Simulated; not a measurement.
Cartesian coordinates (Å):
```xyz
13

C     -0.6334     1.2295    -0.0935
N      0.0449     0.0034    -0.4689
C     -0.7367    -1.1680    -0.1209
C      1.3819    -0.0606     0.0902
H     -0.0498     2.0911    -0.4215
H     -0.7876     1.3166     0.9977
H     -1.6104     1.2753    -0.5770
H     -1.7136    -1.1185    -0.6044
H     -0.2290    -2.0688    -0.4692
H     -0.8989    -1.2664     0.9681
H      1.9625     0.8030    -0.2380
H      1.3835    -0.0734     1.1956
H      1.8864    -0.9631    -0.2583
```
Charge +1, spin multiplicity 2.

Method: frozen-core CCSD(T)/cc-pVTZ // B3LYP-D3(BJ)/def2-TZVP. The geometry is that of the parent before the electron was removed.

The HF energy is -173.07167 Ha and the MP2 correlation energy comes out as -0.69912 Ha.

Task: Estimate the CCSD correlation energy, the (T) correction, the total energy and the T1 diagnostic.

Result: 
CCSD correlation energy: -0.75327 Ha
(T) correction: -0.02792 Ha
CCSD(T) total energy: -173.85286 Ha
T1 diagnostic: 0.016
